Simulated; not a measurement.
System: 1T (CdI2-type) ZrTe2. Method: r²SCAN-D4 (PAW).

Numerical settings: plane-wave cutoff 560 eV, 18×18×8 k mesh (along the axes of the cell as run), Fermi–Dirac smearing 0.05 eV, scalar-relativistic PAW data made under PBE.

Cell (relaxed at this level):

```xyz
3
Lattice="4.0035 0.0000 0.0000 -2.0018 3.4672 0.0000 0.0000 0.0000 6.8030" Properties=species:S:1:pos:R:3 pbc="T T T"
Zr     0.0000     0.0000     0.0000
Te     0.0000     2.3114     1.7638
Te     2.0018     1.1557     5.0392
```

Problem. Estimate the bulk modulus and pressure derivative B′ of the bulk modulus that the calculation returns.

Solution. 
- bulk modulus: 20.7 GPa
- pressure derivative B′ of the bulk modulus: 9.9

The run finds no gap.

Note: the relaxation could not lower the start's symmetry, so the cell can be a saddle point above a distorted one; the bulk modulus comes from volumes at which shape and atoms were relaxed.

Spin–orbit coupling is not included; it can open a gap where bands touch, and shift volumes and moduli.

Computed values are for the static lattice.

The result took very roughly 40 core-minutes.
